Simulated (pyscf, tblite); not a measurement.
## Routes from H₂C=NH

Candidate steps break at most two bonds and form at most two. Each was searched with GFN2-xTB (tblite) first. PySCF, gas phase, ωB97X-D3(BJ)/def2-SVP geometries. Energies: ωB97M-D3(BJ)/def2-TZVP, eV, from the reactant's lowest minimum found, singlet surface; ΔG‡ with ideal gas, 1 atm, RRHO with modes under 100 cm⁻¹ raised to 100, one conformer, R ln 2 for chiral ones without a mode under 150 cm⁻¹.

```csv
products,type,ΔE‡,ΔE,ΔG‡ 298 K,ΔG‡ 900 K,ν‡ (cm⁻¹)
[HC–NH₂] [singlet],hydrogen shift,3.65,+1.46,3.44,3.38,1986i
C⁻≡NH⁺ + H₂,"1,1-elimination",4.03,+1.33,3.76,3.72,1782i
```

Candidates for which no direct saddle was found, with how the search ended (this doesn't prove that none exists):
- HC≡N + H₂: search ended on a saddle between other species

Plain bond fissions and candidates not yet searched are not listed, and one of them may be faster. Each barrier is that of the saddle found; lower ones may exist.
